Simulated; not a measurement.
**Nudged elastic band run: AlH$_{3}$O$_{2}$**

input.yaml

```yaml
crystal:
  periodic: [false, false, false]
  atoms:
    - { symbol: O, position_ang: [-1.28743, -0.298196, -0.747264] }
    - { symbol: Al, position_ang: [0.270779, 0.291413, -0.421494] }
    - { symbol: O, position_ang: [1.10568, 0.052764, 1.037059] }
    - { symbol: H, position_ang: [-1.880921, -0.81283, -0.201391] }
    - { symbol: H, position_ang: [0.988981, 1.113328, -1.545574] }
    - { symbol: H, position_ang: [0.84501, -0.410379, 1.832465] }
basis:
  gaussian: { orbitals: def2-SVP }
hamiltonian:
  xc: pbe0
  dispersion: d4
neb:
  order_check: false
  images: 9
  f_tol: 0.5
  max_iterations: 60
  initial_path: idpp
  final_atoms:
    - { symbol: O, position_ang: [-1.29380106, -0.52246534, -0.23308456] }
    - { symbol: Al, position_ang: [0.23604679, 0.21939732, -0.29155507] }
    - { symbol: O, position_ang: [1.24324058, 0.10574165, 1.06820506] }
    - { symbol: H, position_ang: [-1.94695434, -0.52837032, -0.93345254] }
    - { symbol: H, position_ang: [0.7776634, 1.01068928, -1.53967583] }
    - { symbol: H, position_ang: [1.02590363, -0.34889259, 1.88336394] }
```

Run as:

```bash
$ dft run input.yaml --threads 1 --pin off --max-ram 2048MiB --backend cpu --events-out ev --progress --plain --runs-dir out
```

Output, in part (warnings, iteration lines, the closing report on the highest movable image, with atoms numbered from 0):

```
NEB end point (image 0): max|allowed force component| = 4.354e-3 eV/Å (the criterion of neb.relax_end_points is 1.000e-1)
NEB end point (image 10): max|allowed force component| = 5.527e-3 eV/Å (the criterion of neb.relax_end_points is 1.000e-1)
NEB iter   1: max|band force component| = 6.756e-1 eV/Å  barrier→ = 0.0847 eV  barrier← = 0.1039 eV  Δτ_max = 0.0346 Å  (232 SCF iters)
NEB iter   2: max|band force component| = 2.427e-1 eV/Å  barrier→ = 0.0711 eV  barrier← = 0.0902 eV  CI = image 5  Δτ_max = 0.0000 Å  (401 SCF iters)
Total energy: -10729.59465354 eV, -394.3053307373 hartree
Atom 0 at    -1.242245    -0.428254    -0.395558 Å, force    -0.181350    -0.083300    -0.004873 eV/Å
Atom 1 at     0.265349     0.270459    -0.379060 Å, force    -0.128324    -0.008726    -0.119554 eV/Å
Atom 2 at     1.254103     0.146750     0.984617 Å, force     0.246504     0.060924     0.126934 eV/Å
Atom 3 at    -2.105510    -0.814636    -0.443891 Å, force     0.039166     0.025576    -0.015876 eV/Å
Atom 4 at     0.803211     1.058299    -1.624003 Å, force     0.062184     0.019928     0.021471 eV/Å
Atom 5 at     1.067191    -0.296517     1.811695 Å, force    -0.038180    -0.014401    -0.008103 eV/Å
Dipole moment:    -0.389090    -0.255805     0.168283 e Å
```

It converged. The threshold of 0.5 eV/Å is loose, so the images may lie well off the minimum-energy path. The order of the stationary point at the top wasn't checked.

Final band (atoms are numbered from 1 in the order of the input):

| image | path coordinate (Å) | energy (eV) | angle H4–O1–Al2 (°) |
| --- | --- | --- | --- |
| 0 | 0.00 | 0.000 | 130 |
| 1 | 0.12 | 0.007 | 138 |
| 2 | 0.23 | 0.025 | 148 |
| 3 | 0.35 | 0.048 | 159 |
| 4 | 0.47 | 0.066 | 170 |
| 5 | 0.58 | 0.071 | 178 |
| 6 | 0.70 | 0.060 | 165 |
| 7 | 0.82 | 0.036 | 154 |
| 8 | 0.93 | 0.009 | 144 |
| 9 | 1.05 | -0.012 | 134 |
| 10 | 1.16 | -0.019 | 126 |

Run time: 39 s on 1 CPU thread of a shared host.
